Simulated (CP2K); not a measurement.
# BNH6 (SMILES [BH3-][NH3+]): PBE0/TZV2P-MOLOPT-PBE0-GTH (core potential)

What is the energy change on altering one bond length of BNH6 at PBE0/TZV2P-MOLOPT-PBE0-GTH (core potential)? 

Program for the calculation: CP2K 2026.2.

## Step 1: Starting point

BNH6 has 8 atoms, charge 0, and is taken as a singlet. As SMILES, `[BH3-][NH3+]`. The shape is that of a PBE0-D4/def2-TZVP optimisation.

Bond lengths: B1–N2 1.639 Å, B1–H3 1.212 Å, B1–H4 1.212 Å, B1–H5 1.212 Å, N2–H6 1.015 Å, N2–H7 1.015 Å, N2–H8 1.015 Å. Some angles: B1–N2–H6 110.9°, B1–N2–H7 110.9°, B1–N2–H8 110.9°, N2–B1–H3 105.3°, N2–B1–H4 105.3°, N2–B1–H5 105.3°, H6–N2–H7 108.0°, H6–N2–H8 108.0°, H7–N2–H8 108.0°, H3–B1–H4 113.3°.

## Step 2: The energy at PBE0/TZV2P-MOLOPT-PBE0-GTH (core potential)

qs.inp

```
&GLOBAL
  PROJECT qs
  RUN_TYPE ENERGY
  PRINT_LEVEL MEDIUM
&END GLOBAL

&FORCE_EVAL
  METHOD QUICKSTEP
  &DFT
    BASIS_SET_FILE_NAME BASIS_MOLOPT_UZH
    BASIS_SET_FILE_NAME BASIS_ADMM_UZH
    POTENTIAL_FILE_NAME POTENTIAL_UZH
    CHARGE 0
    MULTIPLICITY 1
    # Quickstep
    &QS
      METHOD GPW
      EPS_DEFAULT 1.0E-10
    &END QS
    &MGRID
      CUTOFF 400
      REL_CUTOFF 50
      NGRIDS 4
    &END MGRID
    &POISSON
      PERIODIC NONE
      POISSON_SOLVER MULTIPOLE
    &END POISSON
    &SCF
      SCF_GUESS ATOMIC
      EPS_SCF 1.0E-06
      MAX_SCF 40
      &OT ON
        MINIMIZER DIIS
        PRECONDITIONER FULL_ALL
      &END OT
      &OUTER_SCF
        EPS_SCF 1.0E-06
        MAX_SCF 10
      &END OUTER_SCF
    &END SCF
    &XC
      &XC_FUNCTIONAL
        &PBE
          SCALE_X 0.75
          SCALE_C 1.0
        &END PBE
      &END XC_FUNCTIONAL
      # exact exchange
      &HF
        FRACTION 0.25
        &SCREENING
          EPS_SCHWARZ 1.0E-09
          SCREEN_ON_INITIAL_P F
        &END SCREENING
        &INTERACTION_POTENTIAL
          POTENTIAL_TYPE COULOMB
        &END INTERACTION_POTENTIAL
        &MEMORY
          MAX_MEMORY 1050
        &END MEMORY
      &END HF
    &END XC
    &AUXILIARY_DENSITY_MATRIX_METHOD
      ADMM_TYPE ADMMS
      EXCH_CORRECTION_FUNC PBEX
    &END AUXILIARY_DENSITY_MATRIX_METHOD
    &PRINT
      &MOMENTS
        PERIODIC F
        REFERENCE COM
        MAX_MOMENT 1
      &END MOMENTS
      &MO_CUBES
        NLUMO 3
        NHOMO -1
        WRITE_CUBE F
      &END MO_CUBES
      &HIRSHFELD OFF
      &END HIRSHFELD
    &END PRINT
  &END DFT
  # structure
  &SUBSYS
    # vacuum box
    &CELL
      ABC [angstrom] 9.5 9.1 9.9
      PERIODIC NONE
    &END CELL
    &COORD
      SCALED T
      B    0.48912632   0.52041209   0.42583333
      N    0.53100000   0.46481868   0.57806566
      H    0.50103158   0.41280769   0.35456061
      H    0.36898947   0.56424725   0.43474242
      H    0.57288421   0.61665385   0.39926768
      H    0.52408421   0.54856593   0.64543939
      H    0.63101053   0.42567582   0.58044949
      H    0.46568421   0.38334615   0.60925758
    &END COORD
    &KIND B
      BASIS_SET ORB TZV2P-MOLOPT-PBE0-GTH-q3
      BASIS_SET AUX_FIT admm-tzp-q3
      POTENTIAL GTH-PBE0-q3
    &END KIND
    &KIND N
      BASIS_SET ORB TZV2P-MOLOPT-PBE0-GTH-q5
      BASIS_SET AUX_FIT admm-tzp-q5
      POTENTIAL GTH-PBE0-q5
    &END KIND
    &KIND H
      BASIS_SET ORB TZV2P-MOLOPT-PBE0-GTH-q1
      BASIS_SET AUX_FIT admm-tzp-q1
      POTENTIAL GTH-PBE0-q1
    &END KIND
  &END SUBSYS
&END FORCE_EVAL
```

Launch:

```console
$ OMP_NUM_THREADS=1 cp2k.psmp qs.inp > qs.out
```

The log of the run:

```text
CP2K| version string:                                       CP2K version 2026.2
[...]
 GLOBAL| Method name                                                        CP2K
[...]
 GLOBAL| Run type                                                         ENERGY
[...]
 DFT| Spin restricted Kohn-Sham (RKS) calculation                            RKS
 DFT| Multiplicity                                                             1
[...]
 DFT| Charge                                                                   0
[...]
 FUNCTIONAL| PBE:
 QS| Method:                                                                 GPW
[...]
 QS| Density cutoff [a.u.]:                                                200.0
[...]
 QS| Relative density cutoff [a.u.]:                                        25.0
[...]
                             - Atoms:                                          8
[...]
                             - Spherical basis functions:                    142
[...]
 Number of electrons:                                                         14
[...]
     1 OT DIIS     0.15E+00    3.1     0.11921536       -14.3130271253 -1.43E+01
[...]
    20 OT DIIS     0.15E+00    2.2     0.00000051       -16.3423714563 -1.05E-10
  *** SCF run converged in    20 steps ***
[...]
  Overlap energy of the core charge distribution:               0.00000154726097
  Self energy of the core charge distribution:                -39.59970561668036
  Core Hamiltonian energy:                                     12.42103240847200
  Hartree energy:                                              16.60959581459551
  Exchange-correlation energy:                                 -4.43716863222671
  Hartree-Fock Exchange energy:                                -1.33612697774104
  Total energy:                                               -16.34237145631964
[...]
                     Mulliken Population Analysis
 #  Atom  Element  Kind  Atomic population                           Net charge
       1     B        1          3.219253                             -0.219253
       2     N        2          4.920576                              0.079424
       3     H        3          1.073618                             -0.073618
       4     H        3          1.073361                             -0.073361
       5     H        3          1.073303                             -0.073303
       6     H        3          0.879772                              0.120228
       7     H        3          0.880090                              0.119910
       8     H        3          0.880026                              0.119974
 # Total charge                             14.000000                 -0.000000
[...]
  Dipole moment [Debye]
    X=  0.1308224E+01 Y= -0.1667106E+01 Z=  0.4951846E+01  Total=      5.3862299
[...]
 WARNING : did not converge in ot_eigensolver
 number of iterations          299  exceeded maximum
 current gradient / target gradient   9.0308730060353654E-004  /    1.0000000000000001E-005
[...]
 HOMO - LUMO gap [eV] :    8.359757
 ENERGY| Total FORCE_EVAL ( QS ) energy [hartree]            -16.342371456319640
[...]
```

It took 47 s on 1 thread of Arm Neoverse V1, shared host; peak memory 0.85 GiB.

## Step 3: The distorted shape at the same level

job.inp

```
&GLOBAL
   PROJECT_NAME job
   RUN_TYPE ENERGY
   PRINT_LEVEL MEDIUM
&END

&FORCE_EVAL
   METHOD QUICKSTEP
   &DFT
      BASIS_SET_FILE_NAME BASIS_MOLOPT_UZH
      BASIS_SET_FILE_NAME BASIS_ADMM_UZH
      POTENTIAL_FILE_NAME POTENTIAL_UZH
      # Quickstep
      &QS
         METHOD GPW
         EPS_DEFAULT 1.0E-10
      &END
      &MGRID
         CUTOFF 400
         REL_CUTOFF 50
         NGRIDS 4
      &END
      # no periodic images
      &POISSON
         PERIODIC NONE
         POISSON_SOLVER MULTIPOLE
      &END
      &SCF
         SCF_GUESS ATOMIC
         EPS_SCF 1.0E-06
         MAX_SCF 30
         &OT
            MINIMIZER CG
            PRECONDITIONER FULL_ALL
         &END
         &OUTER_SCF
            EPS_SCF 1.0E-06
            MAX_SCF 8
         &END
      &END
      # exchange and correlation
      &XC
         &XC_FUNCTIONAL
            &PBE
               SCALE_X 0.75
               SCALE_C 1.0
            &END
         &END
         # exact exchange
         &HF
            FRACTION 0.25
            &SCREENING
               EPS_SCHWARZ 1.0E-09
            &END
            &MEMORY
               MAX_MEMORY 1050
            &END
         &END
      &END
      &AUXILIARY_DENSITY_MATRIX_METHOD
         ADMM_TYPE ADMMS
         EXCH_CORRECTION_FUNC PBEX
      &END
      &PRINT
         &MOMENTS
            PERIODIC F
            REFERENCE COM
            MAX_MOMENT 1
         &END
         &MO_CUBES
            NLUMO 3
            NHOMO -1
            WRITE_CUBE F
         &END
         &HIRSHFELD OFF
         &END
      &END
   &END
   &SUBSYS
      &CELL
         ABC 9.5 9.3 10.2
         PERIODIC NONE
      &END
      &COORD
         B      4.646700     4.946484     4.542138
         N      5.044500     4.440584     6.049238
         H      4.816346     3.477717     3.483762
         H      3.505400     5.345384     4.630338
         H      5.442400     5.822284     4.279138
         H      4.978800     5.202684     6.716238
         H      5.994600     4.084384     6.072838
         H      4.424000     3.699184     6.358038
      &END
      &KIND B
         BASIS_SET ORB TZV2P-MOLOPT-PBE0-GTH-q3
         BASIS_SET AUX_FIT admm-tzp-q3
         POTENTIAL GTH-PBE0-q3
      &END
      &KIND N
         BASIS_SET ORB TZV2P-MOLOPT-PBE0-GTH-q5
         BASIS_SET AUX_FIT admm-tzp-q5
         POTENTIAL GTH-PBE0-q5
      &END
      &KIND H
         BASIS_SET ORB TZV2P-MOLOPT-PBE0-GTH-q1
         BASIS_SET AUX_FIT admm-tzp-q1
         POTENTIAL GTH-PBE0-q1
      &END
   &END
&END
```

Launch:

```console
$ OMP_NUM_THREADS=1 cp2k.psmp -i job.inp -o job.out
```

The log of the run, cut to the lines that bear on the results:

```text
CP2K| version string:                                       CP2K version 2026.2
[...]
 GLOBAL| Method name                                                        CP2K
[...]
 GLOBAL| Run type                                                         ENERGY
[...]
 DFT| Spin restricted Kohn-Sham (RKS) calculation                            RKS
 DFT| Multiplicity                                                             1
[...]
 DFT| Charge                                                                   0
[...]
 FUNCTIONAL| PBE:
 QS| Method:                                                                 GPW
[...]
 QS| Density cutoff [a.u.]:                                                200.0
[...]
 QS| Relative density cutoff [a.u.]:                                        25.0
[...]
                             - Atoms:                                          8
[...]
                             - Spherical basis functions:                    142
[...]
 Number of electrons:                                                         14
[...]
     1 OT CG       0.15E+00    3.2     0.12777290       -14.3264127585 -1.43E+01
[...]
    21 OT CG       0.13E+00    2.5     0.00000046       -16.2814450334 -8.39E-11
  *** SCF run converged in    21 steps ***
[...]
  Overlap energy of the core charge distribution:               0.00000112251118
  Self energy of the core charge distribution:                -39.59970561668036
  Core Hamiltonian energy:                                     12.16148637466881
  Hartree energy:                                              16.81616702296209
  Exchange-correlation energy:                                 -4.35267704984914
  Hartree-Fock Exchange energy:                                -1.30671688700836
  Total energy:                                               -16.28144503339578
[...]
                     Mulliken Population Analysis
 #  Atom  Element  Kind  Atomic population                           Net charge
       1     B        1          3.251669                             -0.251669
       2     N        2          4.911736                              0.088264
       3     H        3          1.099714                             -0.099714
[...]
  Dipole moment [Debye]
    X=  0.1202142E+01 Y= -0.5881526E+00 Z=  0.5837309E+01  Total=      5.9887602
[...]
 HOMO - LUMO gap [eV] :    6.919719
 ENERGY| Total FORCE_EVAL ( QS ) energy [hartree]            -16.281445033395780
[...]
```

Wall time 84 s (1 thread of Arm Neoverse V1, shared host); peak memory 0.88 GiB.

## Step 4: What came out

At PBE0/TZV2P-MOLOPT-PBE0-GTH (core potential):

```
                                                         quantity         value
                                        first shape: total energy  -16.34237 Eh
                                       first shape: dipole moment        5.39 D
                                         first shape: HOMO energy      -7.78 eV
                                         first shape: LUMO energy       0.58 eV
                                       first shape: HOMO–LUMO gap       8.36 eV
                                    distorted shape: total energy  -16.28145 Eh
                                   distorted shape: dipole moment        5.99 D
                                     distorted shape: HOMO energy      -6.50 eV
                                     distorted shape: LUMO energy       0.42 eV
                                   distorted shape: HOMO–LUMO gap       6.92 eV
energy change with the B1–H3 bond stretched from 1.212 to 1.818 Å      1.658 eV
```

What this shows: With the B1–H3 bond stretched from 1.212 to 1.818 Å the energy rises by 1.66 eV (38 kcal/mol).
